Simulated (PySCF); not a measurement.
**H3NO (SMILES NO) at FCI/STO-6G**

Aim: the vertical ionisation energy of H3NO at FCI/STO-6G, from 2 runs. 

The calculation is run with PySCF 2.14.0.

10 further runs of the same task are left out: 2 that didn't finish, 8 set aside as unsound or not needed.

**1. The system as given**

H3NO has 5 atoms, charge 0, and is taken as a singlet. SMILES: `NO`. The coordinates come from a GFN2-xTB relaxation. This is one conformer, not always the lowest.

Bond lengths: N1–O2 1.432 Å, N1–H3 1.020 Å, N1–H4 1.020 Å, O2–H5 0.966 Å. Angles: N1–O2–H5 105.0°, O2–N1–H3 105.6°, O2–N1–H4 105.6°, H3–N1–H4 107.4°.

**2. The energy at FCI/STO-6G**

job.py reads:

```python
# hydroxylamine
from pyscf import gto, scf, mcscf

mol = gto.Mole()
mol.atom = [
    ('N', (-0.178910, -0.366440, -0.312920)),
    ('O', (0.371730, 0.674250, 0.501760)),
    ('H', (-0.161770, -1.206140, 0.265260)),
    ('H', (-1.156690, -0.114310, -0.454620)),
    ('H', (1.125640, 1.012630, 0.000530)),
]
mol.basis = 'sto-6g'
mol.verbose = 3
mol.max_memory = 1860
mol.charge = 0
mol.spin = 0
mol.build()

mf = scf.RHF(mol)
mf.conv_tol = 1e-10
mf.kernel()
if not mf.converged:
    mf = mf.newton().run(mf.mo_coeff, mf.mo_occ)

cas = mcscf.CASCI(mf, mf.mo_coeff.shape[-1] - 2, (mol.nelec[0] - 2, mol.nelec[1] - 2))  # full CI above the frozen core
cas.fix_spin_(ss=0.0)
cas.kernel()
e_tot = cas.e_tot
print(f'total energy: {e_tot:.8f} hartree')
```

Run with:

```
$ OMP_NUM_THREADS=1 python job.py
```

What it wrote:

```text
converged SCF energy = -130.502322684666
CASCI E = -130.615852010701  E(CI) = -51.7328329409866  S^2 = 0.0000000
total energy: -130.61585201 hartree
```

It took 2.3 s on 1 thread of Arm Neoverse V1, shared host; peak memory 0.14 GiB.

**3. The doublet cation**

start.xyz reads:

```xyz
5
H3NO
N     -0.178910    -0.366440    -0.312920
O      0.371730     0.674250     0.501760
H     -0.161770    -1.206140     0.265260
H     -1.156690    -0.114310    -0.454620
H      1.125640     1.012630     0.000530
```

job.py reads:

```python
from pyscf import gto, scf, mcscf

mol = gto.M(
    atom='start.xyz',
    max_memory=1860,
    verbose=4,
    charge=1,
    spin=1,
    basis='sto-6g',
)

mf = scf.ROHF(mol)
mf.conv_tol = 1e-10
mf.kernel()
if not mf.converged:
    mf = mf.newton().run(mf.mo_coeff, mf.mo_occ)

cas = mcscf.CASCI(mf, mf.mo_coeff.shape[-1] - 2, (mol.nelec[0] - 2, mol.nelec[1] - 2))  # full CI above the frozen core
cas.fix_spin_(ss=0.75)
cas.kernel()
e_tot = cas.e_tot
print('Final energy', e_tot)
```

Run with:

```
$ OMP_NUM_THREADS=1 python job.py
```

What it wrote:

```text
PySCF version 2.14.0

[INPUT] num. atoms = 5
[INPUT] num. electrons = 17
[INPUT] charge = 1
[INPUT] spin (= nelec alpha-beta = 2S) = 1
[INPUT] symmetry False subgroup None
[INPUT] Mole.unit = angstrom
[INPUT] Symbol           X                Y                Z      unit          X                Y                Z       unit  Magmom
[INPUT]  1 N     -0.178910000000  -0.366440000000  -0.312920000000 AA   -0.338090900946  -0.692471241086  -0.591333098899 Bohr   0.0
[INPUT]  2 O      0.371730000000   0.674250000000   0.501760000000 AA    0.702467892285   1.274147839488   0.948188980262 Bohr   0.0
[INPUT]  3 H     -0.161770000000  -1.206140000000   0.265260000000 AA   -0.305700995171  -2.279274267883   0.501268751802 Bohr   0.0
[INPUT]  4 H     -1.156690000000  -0.114310000000  -0.454620000000 AA   -2.185827311023  -0.216014593299  -0.859107290750 Bohr   0.0
[INPUT]  5 H      1.125640000000   1.012630000000   0.000530000000 AA    2.127151314855   1.913593365518   0.001001554846 Bohr   0.0

nuclear repulsion = 39.3019440603771
number of shells = 9
number of NR pGTOs = 78
number of NR cGTOs = 13
basis = sto-6g
ecp = {}

******** <class 'pyscf.scf.rohf.ROHF'> ********
method = ROHF
initial guess = minao
damping factor = 0
level_shift factor = 0
DIIS = <class 'pyscf.scf.diis.CDIIS'>
diis_start_cycle = 1
diis_space = 8
diis_damp = 0
SCF conv_tol = 1e-10
SCF conv_tol_grad = None
SCF max_cycles = 50
direct_scf = True
direct_scf_tol = 1e-13
num. doubly occ = 8  num. singly occ = 1
Set gradient conv threshold to 1e-05
init E= -130.528445026496
  HOMO = -0.234614978623849  LUMO = 0.258598004875389  gap/eV = 13.42101
cycle= 1 E= -130.1330692167  delta_E= 0.395  |g|= 0.465  |ddm|= 1.87
  HOMO = -0.634257268498665  LUMO = 0.0836471791370581  gap/eV = 19.53518
cycle= 2 E= -130.16917645801  delta_E= -0.0361  |g|= 0.319  |ddm|= 0.724
  HOMO = -0.556735918202854  LUMO = 0.092841117169722  gap/eV = 17.67589
cycle= 3 E= -130.215228787817  delta_E= -0.0461  |g|= 0.0636  |ddm|= 0.358
  HOMO = -0.539156131033352  LUMO = 0.113385922170299  gap/eV = 17.75657
cycle= 4 E= -130.220868954536  delta_E= -0.00564  |g|= 0.0406  |ddm|= 0.148
  HOMO = -0.554026820553115  LUMO = 0.110697042603834  gap/eV = 18.08806
cycle= 5 E= -130.223163815201  delta_E= -0.00229  |g|= 0.0089  |ddm|= 0.145
  HOMO = -0.553839610447236  LUMO = 0.109533187730204  gap/eV = 18.05129
cycle= 6 E= -130.223210276915  delta_E= -4.65e-05  |g|= 0.00382  |ddm|= 0.0186
  HOMO = -0.553835287501326  LUMO = 0.10986203346023  gap/eV = 18.06012
cycle= 7 E= -130.223248965949  delta_E= -3.87e-05  |g|= 0.00175  |ddm|= 0.0207
  HOMO = -0.555061150961194  LUMO = 0.109838011574738  gap/eV = 18.09283
cycle= 8 E= -130.223251453841  delta_E= -2.49e-06  |g|= 0.000308  |ddm|= 0.00487
  HOMO = -0.554860994129949  LUMO = 0.109804583426838  gap/eV = 18.08647
cycle= 9 E= -130.223251721813  delta_E= -2.68e-07  |g|= 4.94e-05  |ddm|= 0.00171
  HOMO = -0.554895188672147  LUMO = 0.109815812552242  gap/eV = 18.08771
cycle= 10 E= -130.223251725697  delta_E= -3.88e-09  |g|= 2.63e-05  |ddm|= 0.000129
  HOMO = -0.554886802215624  LUMO = 0.109819426752444  gap/eV = 18.08758
cycle= 11 E= -130.223251726848  delta_E= -1.15e-09  |g|= 8.98e-06  |ddm|= 9.13e-05
  HOMO = -0.554886761406752  LUMO = 0.10981754902761  gap/eV = 18.08753
cycle= 12 E= -130.223251726988  delta_E= -1.4e-10  |g|= 1.86e-06  |ddm|= 3.46e-05
  HOMO = -0.554886935046365  LUMO = 0.109817578899985  gap/eV = 18.08753
cycle= 13 E= -130.223251726994  delta_E= -5.91e-12  |g|= 2.34e-07  |ddm|= 7.22e-06
  HOMO = -0.55488692490776  LUMO = 0.109817581422949  gap/eV = 18.08753
Extra cycle  E= -130.223251726994  delta_E= -5.68e-14  |g|= 1.05e-07  |ddm|= 4.53e-07
converged SCF energy = -130.223251726994

******** <class 'pyscf.mcscf.casci.CASCI'> ********
CAS (7e+6e, 11o), ncore = 2, nvir = 0
natorb = False
canonicalization = True
sorting_mo_energy = False
******** <class 'pyscf.fci.addons.SpinPenaltyFCISolver'> ********
max. cycles = 200
conv_tol = 1e-08
davidson only = True
linear dependence = 1e-12
level shift = 0.001
max iter space = 12
nroots = 1
pspace_size = 400
spin = None
Density matrix diagonal elements [1.99083339 1.98403226 1.97741966 1.95332404 1.93738284 1.99268682
 1.03573275 0.05896995 0.01991015 0.02464031 0.02506784]
CASCI converged
CASCI E = -130.345238652001  E(CI) = -51.4617551024975  S^2 = 0.7500000
Final energy -130.34523865200066
```

It took 5.4 s on 1 thread of Arm Neoverse V1, shared host; peak memory 0.15 GiB.

**4. Results**

Level: FCI/STO-6G, 2 core orbitals frozen.

```
                                                   quantity          value
                                 singlet H3NO: total energy  -130.61585 Eh
         singlet H3NO: dipole moment (Hartree–Fock density)         0.39 D
          singlet H3NO: HOMO energy (Hartree–Fock orbitals)       -9.17 eV
          singlet H3NO: LUMO energy (Hartree–Fock orbitals)       14.32 eV
        singlet H3NO: HOMO–LUMO gap (Hartree–Fock orbitals)       23.49 eV
  singlet H3NO: correlation energy (2 core orbitals frozen)     -113.5 mEh
                               doublet cation: total energy  -130.34524 Eh
doublet cation: correlation energy (2 core orbitals frozen)     -122.0 mEh
         vertical ionisation energy (to the doublet cation)       7.364 eV
```

What this shows: The vertical ionisation energy comes to 7.36 eV (170 kcal/mol). In a minimal basis such a difference can be off by several eV, whatever the method. Mulliken charges (doublet cation) of the mean-field density run from -0.07 on O2 to +0.37 on H4.
